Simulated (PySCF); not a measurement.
## SMILES C[C@@H]1CS[C@H]1C, C₅H₁₀S

Molfile (atoms numbered from 1):
```
C5H10S
     RDKit          3D

 16 16  0  0  0  0  0  0  0  0999 V2000
    1.4886    1.0165   -0.1422 C   0  0  0  0  0  0  0  0  0  0  0  0
    0.4125    0.1091    0.4292 C   0  0  2  0  0  0  0  0  0  0  0  0
    0.8799   -1.3026    0.7972 C   0  0  0  0  0  0  0  0  0  0  0  0
   -0.5706   -2.0856    0.0029 S   0  0  0  0  0  0  0  0  0  0  0  0
   -0.6766   -0.3317   -0.5629 C   0  0  1  0  0  0  0  0  0  0  0  0
   -2.0382    0.3048   -0.4107 C   0  0  0  0  0  0  0  0  0  0  0  0
    1.0599    1.9707   -0.4406 H   0  0  0  0  0  0  0  0  0  0  0  0
    1.9533    0.5573   -1.0128 H   0  0  0  0  0  0  0  0  0  0  0  0
    2.2591    1.2011    0.6035 H   0  0  0  0  0  0  0  0  0  0  0  0
   -0.0512    0.5907    1.2951 H   0  0  0  0  0  0  0  0  0  0  0  0
    1.7949   -1.6062    0.2909 H   0  0  0  0  0  0  0  0  0  0  0  0
    0.9505   -1.5255    1.8590 H   0  0  0  0  0  0  0  0  0  0  0  0
   -0.3374   -0.2815   -1.5999 H   0  0  0  0  0  0  0  0  0  0  0  0
   -2.7594   -0.1837   -1.0619 H   0  0  0  0  0  0  0  0  0  0  0  0
   -1.9859    1.3603   -0.6741 H   0  0  0  0  0  0  0  0  0  0  0  0
   -2.3869    0.2153    0.6159 H   0  0  0  0  0  0  0  0  0  0  0  0
  1  2  1  0
  2  3  1  0
  3  4  1  0
  4  5  1  0
  5  6  1  0
  5  2  1  0
  1  7  1  0
  1  8  1  0
  1  9  1  0
  2 10  1  1
  3 11  1  0
  3 12  1  0
  5 13  1  6
  6 14  1  0
  6 15  1  0
  6 16  1  0
M  END
```

Level of theory: PySCF, TDDFT PBE0/aug-cc-pVDZ circular dichroism and optical rotation, one conformer, gas phase. Geometry: GFN2-xTB.

States above about 6.2 eV lie in this functional's continuum (it starts at minus the energy of the highest occupied orbital, well below the true ionisation energy for most functionals) and depend on the basis.

Stereocentres: C2 R, C5 S.

**Question.** What is the specific rotation at 633, 589.3, 546, 436, 405, 365, 355 nm?

**Answer.** [α] in deg dm⁻¹ (g/mL)⁻¹:
```csv
λ (nm),origin-invariant length gauge,modified velocity gauge,length gauge (centre of mass),isotropic polarisability (au)
633,-134.8,-128.2,-134.8,82.4
589.3,-156.6,-148.9,-156.6,82.8
546,-183.8,-174.9,-183.8,83.2
436,-294.5,-280.2,-294.6,84.9
405,-342.2,-325.6,-342.4,85.7
365,-417.6,-397.0,-417.8,87.2
355,-438.2,-416.5,-438.4,87.6
```

**Question.** And for the mirror image at 589.3 nm?

**Answer.** +156.6 deg dm⁻¹ (g/mL)⁻¹ (origin-invariant length gauge): the same size and the opposite sign.

**Question.** What is the molar rotation [Φ] = [α]·M/100 of the geometry above at 589.3 nm?

**Answer.** With M = 102.19 g/mol, -160.0 deg cm² dmol⁻¹ (origin-invariant length gauge).

The first excitation lies at 4.61 eV (269 nm) with R = -1.0 × 10⁻⁴⁰ esu² cm² (velocity form).

The PySCF run behind this (16 atoms in its input) needed 78 s on one thread of Arm Neoverse V1, with a peak memory of 0.89 GiB. The host was shared with other jobs.
